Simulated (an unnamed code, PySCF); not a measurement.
Dimer: HCl (SMILES Cl) (first 2 atoms) with HCl (SMILES Cl); geometry from B3LYP-D3(BJ)/def2-TZVP.
(charge 0, multiplicity 1):
| atom | x (Å) | y (Å) | z (Å) |
|---|---|---|---|
| Cl | 0.1615 | 0.4701 | 0.0703 |
| H | -0.6097 | -0.4458 | -0.3928 |
| Cl | -0.6920 | -0.9848 | 3.4172 |
| H | -0.2724 | -0.3394 | 2.3842 |

Interaction energies are E(AB) − E(A) − E(B) at the monomers' geometry in the complex; basis-set methods are counterpoise corrected. Rows marked so take none.

Rows in LANL2DZ carry no dispersion term and start afresh at each structure. LANL2DZ brings its own core potentials from Na on.

The values were computed with the unnamed code (Gaussian orbitals); PySCF for LANL2DZ rows, M06-2X. Each number belongs to the level named beside it.

Question: What is the computed interaction energy (M06-2X/def2-TZVPPD)?

Answer: -74 meV

Question: Estimate the interaction energy that HF/aug-cc-pV(Q+d)Z returns for this input.

Answer: -6 meV

Question: Estimate the interaction energy that B3LYP/LANL2DZ (no counterpoise) returns for this input.

Answer: -84 meV

The unnamed code is a first-principles code.
